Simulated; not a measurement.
Job for the program: U-CCSD(T)/aug-cc-pVQZ on CF, 2S+1 = 2, a spin state set in the input, which need not be the lowest, a point of a bond scan (R = 1.273 Å).

Input:
```yaml
crystal:
  periodic: [false, false, false]
  atoms:
    - {symbol: C, position_ang: [0.00000000, 0.00000000, 0.00000000]}
    - {symbol: F, position_ang: [0.00000000, 0.00000000, 1.27333300]}
basis:
  gaussian:
    orbitals: aug-cc-pVQZ
    pivot_positions_ang: [[0.00000000, 0.00000000, 0.00000000], [0.00000000, 0.00000000, 1.27333300]]
magnetization: {spin_polarized: true, initial_magnetization: 1}
correlation: {method: ccsd_t, electrons: outside_noble_gas}
output: {orbitals: {seedname: ./end}}
```

It printed:

```
WARN dft: RAYON_NUM_THREADS=1 ignored (pool sized by the plan → 1); use --threads N
Functional definition: HF
integrals: 0.70 GiB planned
1153 factors; integrals over basis functions are off by at most 3.1e-4 eV
mean field: 0.45 GiB planned
mean field evaluation 1: about -3733.3774 eV, gradient 1.3e1 eV
mean field evaluation 2: about -3733.3775 eV, gradient 1.3e1 eV
mean field evaluation 4: about -3734.3174 eV, gradient 2.6e0 eV
mean field evaluation 8: about -3734.3868 eV, gradient 4.7e-2 eV
mean field evaluation 16: about -3734.3173 eV, gradient 2.6e0 eV
mean field evaluation 32: about -3734.3869 eV, gradient 2.7e-2 eV
mean field evaluation 64: about -3734.3869 eV, gradient 2.4e-2 eV
mean field -3734.38684928 eV, -137.2361854526 hartree, gradient 7.3e-7 eV, S^2 0.762774; 5 other end points of the search recorded, 0 dependent functions left out
2 core orbitals not correlated
reference -3734.38684928 eV, -137.2361854526 hartree; 6, 5 occupied and 152, 153 virtual orbitals, 1153 factors
second order -10.51565990 eV of doubles, -0.00000000 eV of singles
coupled cluster: 1.96 GiB planned
cycle   1  -10.41748297 eV  change    9.8e-2 eV  update   8.5e-2
cycle   2  -10.70908836 eV  change   -2.9e-1 eV  update   3.1e-2
cycle   3  -10.81923437 eV  change   -1.1e-1 eV  update   1.8e-2
cycle   4  -10.80646556 eV  change    1.3e-2 eV  update   4.1e-3
cycle   5  -10.80644834 eV  change    1.7e-5 eV  update   1.6e-3
cycle   6  -10.80701780 eV  change   -5.7e-4 eV  update   4.2e-4
cycle   7  -10.80683856 eV  change    1.8e-4 eV  update   1.6e-4
cycle   8  -10.80683660 eV  change    2.0e-6 eV  update   5.6e-5
cycle   9  -10.80684848 eV  change   -1.2e-5 eV  update   1.9e-5
cycle  10  -10.80683902 eV  change    9.5e-6 eV  update   6.6e-6
perturbative correction -0.41022017 eV, -0.0150753131 hartree
Total energy: -3745.60390847 eV, -137.6484047747 hartree
```

Self-consistency was reached.

Cost: roughly 60 core-seconds.
